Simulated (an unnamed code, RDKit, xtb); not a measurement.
Species: C$_{3}$H$_{6}$ (charge 0, singlet). SMILES: C1CC1

Atoms: C1, C2, C3, H4, H5, H6, H7, H8, H9. Bonds: C1-C2, C1-C3, C1-H4, C1-H5, C2-C3, C2-H6, C2-H7, C3-H8, C3-H9.

Optimised bond lengths (Å) and angles (degrees) at several levels: GFN-FF with xtb; UFF with RDKit; GFN1-xTB with xtb; HF/def2-TZVP with the unnamed code; B3LYP-D3(BJ)/def2-TZVP with the unnamed code.

```csv
coordinate,GFN-FF,UFF,GFN1-xTB,HF/def2-TZVP,B3LYP-D3(BJ)/def2-TZVP
C1-C2,1.512,1.517,1.496,1.496,[?]
C1-H4,1.093,1.111,1.084,1.074,[?]
C2-C1-C3,60.0,60.0,60.0,60.0,60.0
C2-C1-H4,118.6,114.4,118.1,118.1,[?]
H4-C1-H5,112.8,123.0,114.1,114.2,114.2
```

Q: What belongs in the gaps?

A: 
- C1-C2, B3LYP-D3(BJ)/def2-TZVP: 1.503
- C1-H4, B3LYP-D3(BJ)/def2-TZVP: 1.082
- C2-C1-H4, B3LYP-D3(BJ)/def2-TZVP: 118.0
